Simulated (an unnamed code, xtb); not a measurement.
**Isomers of C5H12O in order of energy**

9 gas-phase structures of C5H12O, from a drawn sample of its isomers (lower ones may exist). Each was relaxed with GFN2-xTB; where two conformers were screened, the lower at r2SCAN-D4/def2-SVP//GFN2-xTB is listed:

A. `CCC(O)CC`, a singlet
B. `CC(C)CCO`, a singlet
C. `CCC[C@H](C)O`, a singlet
D. `CCOC(C)C`, a singlet
E. `CCCCCO`, a singlet
F. `COC(C)(C)C`, a singlet
G. `CC(C)(C)CO`, a singlet
H. `CC[C@H](C)CO`, a singlet
I. `CCC(C)(C)O`, a singlet

Task: Estimate their order in r2SCAN-D4/def2-SVP//GFN2-xTB energy at these geometries, lowest first.

Result: Calculated order at r2SCAN-D4/def2-SVP//GFN2-xTB: I (0.0), A (10.9), C (13.1), G (14.4), H (25.7), B (26.2), E (30.1), D (34.5), F (40.8) kJ/mol. Less than 1 kcal/mol parts A and C; C and G; H and B; B and E, so the order within those pairs means little.

Energies above the lowest of each column, in kJ/mol; the last columns are at r2SCAN-D4/def2-SVP geometries and were run for some of them only (a dash: not run or not comparable):

```
structure  GFN2-xTB  HF/STO-3G  r2SCAN-D4/def2-SVP//GFN2-xTB  r2SCAN-D4/def2-SVP  CCSD(T)/def2-SVP + ΔMP2/def2-TZVPP
        I       0.0       11.2                           0.0                 0.0                                 0.0
        A       7.0       13.1                          10.9                10.4                                15.1
        C       5.1       12.9                          13.1                12.7                                15.2
        G       4.8       25.6                          14.4                14.5                                11.5
        H      18.0       29.8                          25.7                25.8                                25.6
        B      14.6       26.6                          26.2                25.4                                24.7
        E      18.5       22.8                          30.1                29.6                                30.3
        D      17.0        0.0                          34.5                   –                                   –
        F      13.7       10.6                          40.8                   –                                   –
```

CCSD(T)/def2-SVP + ΔMP2/def2-TZVPP puts I lowest of those it was run on; HF/STO-3G picks D. CCSD(T)/def2-SVP + ΔMP2/def2-TZVPP orders those it was run on as I (0.0), G (11.5), A (15.1), C (15.2), B (24.7), H (25.6), E (30.3) kJ/mol. Less than 1 kcal/mol parts G and A; A and C; B and H, so the order within those pairs means little. Flexible structures stand in one conformer each, not always the lowest. Frequencies (GFN2-xTB) were run for A, B, C, E, G, H, I alone. ΔMP2 is the change of the MP2 energy from the smaller to the larger basis.

Over these structures GFN2-xTB departs from r2SCAN-D4/def2-SVP//GFN2-xTB by 5.5 kJ/mol on average once a common shift is removed. The r2SCAN-D4/def2-SVP//GFN2-xTB energy: about 2.3 s on a shared host (unnamed code, xtb 6.7.1).

Hardware used for the timed runs behind this: 2 threads of Intel Xeon Platinum 8375C (Ice Lake). The machines were shared, and the unnamed code was a development build.
